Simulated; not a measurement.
Start from `C=COCCO` and change one atom or group to get `C=COCO`.

PBE0-D4/def2-TZVP geometries, multiplicity 1. Each molecule was computed in one conformer, which needn't be the lowest.

```csv
property,`C=COCCO`
HOMO energy (PBE0/def2-TZVPP) / eV,-6.92
HOMO–LUMO gap (ωB97M-V/def2-TZVPP) / eV,11.95
LUMO energy (PBE/def2-TZVPP) / eV,-0.31
HOMO–LUMO gap (PBE/def2-TZVPP) / eV,5.40
LUMO energy (PBE0/def2-TZVPP) / eV,0.72
size of the dipole moment (B3LYP/def2-TZVPP) / D,1.37
```

Give the same properties after the change, and the shifts. (An estimate is asked.)

The program gave:
```tsv
property	`C=COCO`	shift
HOMO energy (PBE0/def2-TZVPP) / eV	-6.90	0.02
HOMO–LUMO gap (ωB97M-V/def2-TZVPP) / eV	11.69	-0.26
LUMO energy (PBE/def2-TZVPP) / eV	-0.28	0.03
HOMO–LUMO gap (PBE/def2-TZVPP) / eV	5.40	0.00
LUMO energy (PBE0/def2-TZVPP) / eV	0.74	0.02
size of the dipole moment (B3LYP/def2-TZVPP) / D	1.38	0.01
```

Dipoles are sizes alone; their direction can turn.

B3LYP here is the variant with VWN-RPA as its local correlation; programs differ in this.

Positive LUMOs are unbound, so they and the gaps depend on the basis.

Wall-clock times of runs on species here: PBE0-D4/def2-TZVP relaxation (2 runs), 9 to 36 s each. They ran on 2 to 4 threads of AMD EPYC 7R13 or Arm Neoverse N1, plus one NVIDIA H100 GPU for one of the runs. Shared hosts and GPUs; development build.
